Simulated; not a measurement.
in.yaml

```yaml
crystal:
  periodic: [false, false, false]
  atoms:
    - {symbol: O, position_ang: [0.000000, 0.000000, 0.000000]}
    - {symbol: P, position_ang: [0.000000, 0.000000, 2.059000]}
basis:
  gaussian: {orbitals: 6-31G}
magnetization: {spin_polarized: false, initial_magnetization: 3}
correlation: {method: ccsdtq, electrons: outside_noble_gas}
```

```sh
$ dft run in.yaml --threads 1 --pin off --events-out ev --progress --plain --max-ram 2393MiB
```

The program prints:

```
383 factors; integrals over basis functions are off by at most 3.4e-8 eV
mean field evaluation 1: about -11303.5611 eV, gradient 1.4e1 eV
mean field evaluation 2: about -11303.6294 eV, gradient 1.4e1 eV
mean field evaluation 4: about -11304.5231 eV, gradient 2.4e0 eV
mean field evaluation 8: about -11304.5628 eV, gradient 2.9e-1 eV
mean field evaluation 16: about -11303.5615 eV, gradient 1.4e1 eV
mean field evaluation 32: about -11302.4470 eV, gradient 6.4e-2 eV
mean field evaluation 64: about -11302.2686 eV, gradient 1.8e1 eV
mean field evaluation 96: about -11292.9854 eV, gradient 3.5e1 eV
mean field evaluation 128: about -11303.5987 eV, gradient 2.3e0 eV
mean field evaluation 160: about -11301.5182 eV, gradient 1.2e0 eV
...
mean field -11304.56363974 eV, -415.4350512521 hartree, gradient 4.2e-6 eV, S^2 3.750000; 9 other end points of the search recorded, 0 dependent functions left out
...
determinant -11304.56363974 eV, -415.4350512521 hartree, with singles and doubles -11308.43654419 eV, -415.5773778655 hartree
determinant -11302.82455953 eV, -415.3711412332 hartree, with singles and doubles -11306.83962398 eV, -415.5186921302 hartree
determinant -11302.44707436 eV, -415.3572689090 hartree, with singles and doubles -11306.54957801 eV, -415.5080331373 hartree
determinant -11301.83471012 eV, -415.3347649381 hartree, with singles and doubles -11304.56508621 eV, -415.4351044089 hartree
determinant -11301.60921739 eV, -415.3264782333 hartree, with singles and doubles -11305.54675501 eV, -415.4711800719 hartree
determinant -11301.41782528 eV, -415.3194447029 hartree, with singles and doubles -11305.15591971 eV, -415.4568171395 hartree
6 core orbitals not correlated: weight in the atoms' cores, before any rotation towards them, 1.000 or more for the frozen orbitals, at most 0.000 for the correlated occupied ones
reference -11304.56363974 eV, -415.4350512521 hartree; 7, 4 occupied and 9, 12 virtual orbitals, 383 factors
second order -3.36615388 eV of doubles, -0.04099841 eV of singles
...
cycle  19  -4.03805146 eV  change   -5.2e-6 eV  update   3.0e-5
cycle  20  -4.03805327 eV  change   -1.8e-6 eV  update   1.9e-5
cycle  21  -4.03806458 eV  change   -1.1e-5 eV  update   1.3e-5
cycle  22  -4.03807404 eV  change   -9.5e-6 eV  update   7.6e-6
cycle  23  -4.03808143 eV  change   -7.4e-6 eV  update   6.0e-6
cycle  24  -4.03808804 eV  change   -6.6e-6 eV  update   4.9e-6
cycle  25  -4.03809400 eV  change   -6.0e-6 eV  update   3.8e-6
cycle  26  -4.03809826 eV  change   -4.3e-6 eV  update   2.5e-6
cycle  27  -4.03809952 eV  change   -1.3e-6 eV  update   1.4e-6
cycle  28  -4.03809988 eV  change   -3.5e-7 eV  update   9.9e-7
Total energy: -11308.60173962 eV, -415.5834486854 hartree
```

For the same geometry and basis full CI lies 0.7 meV lower.

Ran on 1 thread of Arm Neoverse V1, shared host: 61 s wall, 0.46 GiB peak host memory.
